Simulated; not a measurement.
`CCC(C)S` + H₂ → `CCS` + ethane at 298.15 K and 1 bar (hydrogenolysis of a C–C bond).

Gas-phase electronic energies from the program, PBE0-D4/def2-TZVP geometries. CCSD(T)/CBS is the MP2 limit (def2-TZVPP, def2-QZVPP) plus CCSD(T) − MP2 in def2-TZVPP, frozen cores. This one scheme is used for every species. Each species was taken in one conformer, which may not be the lowest.

```json
{"species": "`CCC(C)S`", "CCSD(T)/CBS energy (Eh)": "-556.01590", "H − E (kJ/mol)": "367.1", "S (J/(mol·K))": "341.9"}
{"species": "H₂", "CCSD(T)/CBS energy (Eh)": "-1.17544", "H − E (kJ/mol)": "35.1", "S (J/(mol·K))": "130.4"}
{"species": "`CCS`", "CCSD(T)/CBS energy (Eh)": "-477.49091", "H − E (kJ/mol)": "211.5", "S (J/(mol·K))": "284.3"}
{"species": "`CC`", "CCSD(T)/CBS energy (Eh)": "-79.71954", "H − E (kJ/mol)": "207.7", "S (J/(mol·K))": "227.7"}
```

H − E and S are ideal-gas, rigid-rotor, harmonic terms from PBE0-D4/def2-TZVP, for one conformer and one mirror image of each species. For small species the MP2-based limit differs from directly extrapolated CCSD(T) by up to some mEh (0.8 for H₂); such offsets cancel only in part. 1 Eh = 2625.50 kJ/mol, R = 8.31446 J/(mol·K).

**Question.** By hand: ΔE, ΔH, ΔS and ΔG.

**Answer.** ΔE = (-477.49091) + (-79.71954) − (-556.01590) − (-1.17544) = -0.01911 Eh = -50.2 kJ/mol. Δ(H − E) = 211.5 + 207.7 − 367.1 − 35.1 = 17.0, so ΔH = -33.2 kJ/mol. ΔS = 284.3 + 227.7 − 341.9 − 130.4 = 39.7 J/(mol·K). ΔG = -33.2 − 298.15 × (39.7)/1000 = -45.0 kJ/mol.

**Question.** By hand: the equilibrium constant, and the temperature at which ΔG would vanish if ΔH and ΔS stayed fixed.

**Answer.** log₁₀ K = −ΔG/(RT ln 10) = 7.9. ΔH and −TΔS have one sign here, so there is no such temperature.

TΔS isn't small against ΔH here. A doubt of 5 kJ/mol in ΔE shifts log₁₀ K by 0.9 here. Other conformers and mirror images would add mixing entropy, several J/(mol·K) or more a flexible species. These are equilibria of isolated gas molecules and say nothing of rates. Largest T1 diagnostic: 0.009 (customary marks: 0.02 for closed shells, 0.045 for open ones).

Wall times of runs on species here (2 to 15 atoms): PBE0-D4/def2-TZVPP single point (4 runs), 0.05 to 3.7 s each on 2 to 4 threads; PBE0-D4/def2-TZVP relaxation (4 runs), 0.15 to 29 s each on 2 to 4 threads; CCSD(T)/def2-TZVPP single point (4 runs), 0.1 s to 5.2 min each on 2 to 4 threads; MP2/def2-QZVPP single point (2 runs), 9.5 to 42 s each on 4 threads; PBE0-D4/def2-TZVP vibrational analysis (4 runs), 0.15 s to 4.3 min each on 2 to 4 threads; CCSD(T)/def2-QZVPP single point (2 runs), 0.15 s to 4.8 min each on 2 threads. They ran on Intel Xeon or Intel Xeon Platinum 8259CL (where recorded). Some hosts were shared with other jobs. The program was a development build.
